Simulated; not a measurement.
The first iterations of a band of CH5AlO (8 atoms, charge 0, multiplicity 1).

These are results of an electronic-structure code, RKS PBE0-D4/def2-SVP, not measurements.

| Quantity | Value |
| --- | --- |
| movable images | 9 |
| climbing image | yes |
| spring | 5.0 eV/Å² |
| optimiser | quadratic models (default) |
| start path | through a guess of the saddle point |
| force threshold | 0.05 eV/Å |
| iteration limit | 60 |
| end points | relaxed |

Image 0:

```xyz
8
Properties=species:S:1:pos:R:3
Al 0.574 -0.027 -0.079
C 1.000 -0.068 1.826
H 0.145 -0.329 2.470
H 1.806 -0.794 2.027
H 1.380 0.914 2.157
H 1.650 0.274 -1.203
O -0.995 -0.308 -0.690
H -1.782 -0.507 -0.182
```

Image 10:

```xyz
8
Properties=species:S:1:pos:R:3
Al -1.237 0.872 -1.618
C 1.598 -0.083 1.629
H 0.694 -0.145 1.008
H 1.614 -0.915 2.347
H 1.605 0.870 2.175
H 2.488 -0.141 0.987
O -1.427 -0.315 -0.432
H -1.557 -0.990 0.229
```

| iteration | highest image above the first end (eV) | largest band force component (eV/Å) |
| --- | --- | --- |
| 1 | 20.328 | 84.347 |
| 2 | 5.900 | 25.812 |
| 3 | 4.224 | 14.700 |
| 4 | 3.707 | 7.858 |
| 5 | 3.384 | 3.868 |
| 6 | 3.653 | 2.672 |
| 7 | 3.801 | 4.841 |
| 8 | 3.677 | 2.282 |
| 9 | 3.563 | 1.712 |
| 10 | 2.921 | 1.458 |
| 11 | 2.963 | 7.623 |
| 12 | 3.240 | 3.085 |
| 13 | 2.443 | 1.315 |
| 14 | 3.288 | 0.919 |
| 15 | 3.819 | 1.244 |

Q: Does the band converge within its limit, and where does its top end?

A: The run converged. It ended after 46 iterations with the highest image 3.470 eV above the first end. Beside the main top the profile has a ripple of under 15 meV (maxima at images 1, 5), which may be a very shallow well or noise. A structure lower than the first end lies on the path between it and the top, so the climb from that side starts below the end, which may itself be a saddle point or a shallow side well. Neighbouring images differ by up to 3.2 eV, so the band resolves the path poorly. A vibrational analysis at the climbing image gives one clearly imaginary mode, 1425i cm⁻¹: a first-order saddle point. The orbitals stay closed-shell, which can raise the energy where a bond breaks towards radicals; this wasn't checked here.

Run time: 14 min on 1 thread of Arm Neoverse V1, with other jobs on the host, peak memory 0.13 GiB.
